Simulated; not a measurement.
Input (PBE/6-31G*):

Input:
```yaml
crystal:
  periodic: [false, false, false]
  atoms:
    - {symbol: C, position_ang: [-0.00546700, -0.33997900, 0.73796600]}
    - {symbol: N, position_ang: [0.02394900, 0.91170200, -0.00302400]}
    - {symbol: C, position_ang: [-0.01251700, -0.34468200, -0.73569500]}
    - {symbol: H, position_ang: [-0.92089600, -0.54042700, 1.28685000]}
    - {symbol: H, position_ang: [-0.93314900, -0.54860100, -1.27450500]}
    - {symbol: H, position_ang: [0.90328300, -0.58837300, 1.27827700]}
    - {symbol: H, position_ang: [0.89102900, -0.59654700, -1.28307900]}
basis:
  gaussian:
    orbitals: 6-31G*
hamiltonian:
  xc: {name: PBE}
magnetization: {spin_polarized: true, initial_magnetization: 1}
output: {forces: true}
```

Output:

```
Functional definition: PBE
integrals: 0.01 GiB planned
686 factors; their error is unknown
mean field: 0.13 GiB planned
mean field evaluation 1: about -3617.4329 eV, gradient 2.9e1 eV
mean field evaluation 2: about -3614.5909 eV, gradient 3.8e1 eV
mean field evaluation 4: about -3621.7568 eV, gradient 1.0e0 eV
mean field evaluation 8: about -3621.7013 eV, gradient 3.6e-2 eV
mean field evaluation 16: about -3621.7013 eV, gradient 1.4e-5 eV
mean field -3621.70131117 eV, -133.0950683081 hartree, gradient 3.7e-6 eV, S^2 0.752798; 0 other end points of the search recorded, 0 dependent functions left out
the calculation of the forces begins
reference -3621.70132715 eV, -133.0950688956 hartree; 12, 11 occupied and 41, 42 virtual orbitals, 686 factors
Total energy: -3621.70132715 eV, -133.0950688956 hartree
Atom 0 at    -0.005467    -0.339979     0.737966 Å, force    -0.002059    -0.070893    -0.041640 eV/Å
Atom 1 at     0.023949     0.911702    -0.003024 Å, force     0.015184     0.578047    -0.001917 eV/Å
Atom 2 at    -0.012517    -0.344682    -0.735695 Å, force    -0.001658    -0.070625     0.042110 eV/Å
Atom 3 at    -0.920896    -0.540427     1.286850 Å, force    -0.364815    -0.098766     0.259285 eV/Å
Atom 4 at    -0.933149    -0.548601    -1.274505 Å, force    -0.367276    -0.100407    -0.255148 eV/Å
Atom 5 at     0.903283    -0.588373     1.278277 Å, force     0.361543    -0.117857     0.255872 eV/Å
Atom 6 at     0.891029    -0.596547    -1.283079 Å, force     0.359082    -0.119499    -0.258561 eV/Å
Dipole moment:    -0.010483    -0.399060     0.001324 e Å
```

The geometry given is a B3LYP-D3(BJ)/def2-TZVP minimum.
